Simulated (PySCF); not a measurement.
Isomers of C6H10.

All values: B3LYP/def2-SVPD (PySCF) at PBE0-D3(BJ)/def2-SVP geometries, gas phase, one conformer each. Core orbitals are frozen in the response; Δα² is half the sum of the squared differences of the principal polarisabilities.

Question: Rank by HOMO energy, lowest first.
A. `[CH2:1]=[CH:2]/[C:3]([CH3:4])=[CH:5]/[CH3:6]` with C1–C2–C3–C4 -1°
B. `[CH3:1][CH:2]=[C:3]=[CH:4][CH2:5][CH3:6]` with C3–C4–C5–C6 118°
C. `C1C2(CC2)CC1` (spirohexane)
D. `[CH3:1][C:2]1=[CH:3][CH2:4][CH2:5][CH2:6]1` with C2–C3–C4–C5 13°, C3–C4–C5–C6 -21°, C4–C5–C6–C2 21°, C1–C2–C6–C5 169° (1-methylcyclopentene)
E. `[CH3:1][C@H:2]1[CH:3]=[CH:4][CH2:5][CH2:6]1` with C1–C2–C3–C4 137°, C3–C4–C5–C6 -14°, C4–C5–C6–C2 22°, C1–C2–C6–C5 -146° (3-methylcyclopentene)

Answer: C (-7.39 eV), B (-6.87 eV), E (-6.65 eV), D (-6.34 eV), A (-6.17 eV).

Question: Rank by HOMO–LUMO gap, lowest first.
A. `[CH2:1]=[CH:2][CH2:3][C:4](=[CH2:5])[CH3:6]` with C1–C2–C3–C4 118°, C2–C3–C4–C5 113° (2-methyl-1,4-pentadiene)
B. `[CH3:1][C:2]1=[CH:3][CH2:4][CH2:5][CH2:6]1` with C2–C3–C4–C5 13°, C3–C4–C5–C6 -21°, C4–C5–C6–C2 21°, C1–C2–C6–C5 169°
C. `[CH2:1]=[CH:2]/[C:3]([CH3:4])=[CH:5]/[CH3:6]` with C1–C2–C3–C4 -1°
D. `C1CC2(C1)CC2` (spirohexane)
E. `[CH3:1][CH:2]=[C:3]=[CH:4][CH2:5][CH3:6]` with C3–C4–C5–C6 118°

Answer: C (5.38 eV), A (6.61 eV), B (6.80 eV), E (6.95 eV), D (8.02 eV).

Question: Rank by polarisability anisotropy Δα, lowest first.
A. spirohexane (`C12(CCC1)CC2`)
B. `[CH2:1]=[CH:2][CH2:3][C:4](=[CH2:5])[CH3:6]` with C1–C2–C3–C4 118°, C2–C3–C4–C5 113° (2-methyl-1,4-pentadiene)
C. `[CH2:1]=[CH:2]/[C:3]([CH3:4])=[CH:5]/[CH3:6]` with C1–C2–C3–C4 -1°
D. `[CH3:1][C:2]1=[CH:3][CH2:4][CH2:5][CH2:6]1` with C2–C3–C4–C5 13°, C3–C4–C5–C6 -21°, C4–C5–C6–C2 21°, C1–C2–C6–C5 169° (1-methylcyclopentene)
E. `[CH3:1][C@H:2]1[CH:3]=[CH:4][CH2:5][CH2:6]1` with C1–C2–C3–C4 137°, C3–C4–C5–C6 -14°, C4–C5–C6–C2 22°, C1–C2–C6–C5 -146°
F. `[CH3:1][CH:2]=[C:3]=[CH:4][CH2:5][CH3:6]` with C3–C4–C5–C6 118°

Answer: A (1.80 Å³), E (3.45 Å³), D (3.72 Å³), B (5.58 Å³), F (8.49 Å³), C (8.93 Å³).

All values together:

```tsv
SMILES	μ (D)	HOMO (eV)	LUMO (eV)	α (Å³)	Δα (Å³)	ΔSCF removal energy (eV)
C[C@H]1C=CCC1	0.25	-6.65	0.21	10.49	3.45	8.91
C1CC2(C1)CC2	0.13	-7.39	0.64	10.18	1.80	9.56
C=CC/C=C\C	0.54	-6.80	-0.26	11.63	7.28	8.85
C=C/C(C)=C/C	0.76	-6.17	-0.79	12.14	8.93	8.23
CC1=CCCC1	0.26	-6.34	0.46	10.59	3.72	–
C=CCC(=C)C	0.28	-6.96	-0.35	11.36	5.58	–
CC=C=CCC	0.25	-6.87	0.07	12.09	8.49	9.06
```

Conformers: `[CH3:1][C@H:2]1[CH:3]=[CH:4][CH2:5][CH2:6]1` with C1–C2–C3–C4 137°, C3–C4–C5–C6 -14°, C4–C5–C6–C2 22°, C1–C2–C6–C5 -146°; `[CH2:1]=[CH:2][CH2:3]/[CH:4]=[CH:5]\[CH3:6]` with C1–C2–C3–C4 -115°, C2–C3–C4–C5 -117°; `[CH2:1]=[CH:2]/[C:3]([CH3:4])=[CH:5]/[CH3:6]` with C1–C2–C3–C4 -1°; `[CH3:1][C:2]1=[CH:3][CH2:4][CH2:5][CH2:6]1` with C2–C3–C4–C5 13°, C3–C4–C5–C6 -21°, C4–C5–C6–C2 21°, C1–C2–C6–C5 169°; `[CH2:1]=[CH:2][CH2:3][C:4](=[CH2:5])[CH3:6]` with C1–C2–C3–C4 118°, C2–C3–C4–C5 113°; `[CH3:1][CH:2]=[C:3]=[CH:4][CH2:5][CH3:6]` with C3–C4–C5–C6 118°.

A dash marks a removal energy that wasn't run or isn't settled.

Q: By how much does the ΔSCF value exceed −ε(HOMO) over the species that have both?

A: By 2.06 to 2.25 eV, 2.15 eV on average, over 5 species.

Cost: 7 timed runs behind this (TDDFT B3LYP/def2-SVPD; inputs of 16 atoms) took 27 s to 2 min of wall time each (median 48 s), on one thread of Arm Neoverse V1 or Intel Xeon Platinum 8488C (where recorded). Some hosts were shared with other jobs.
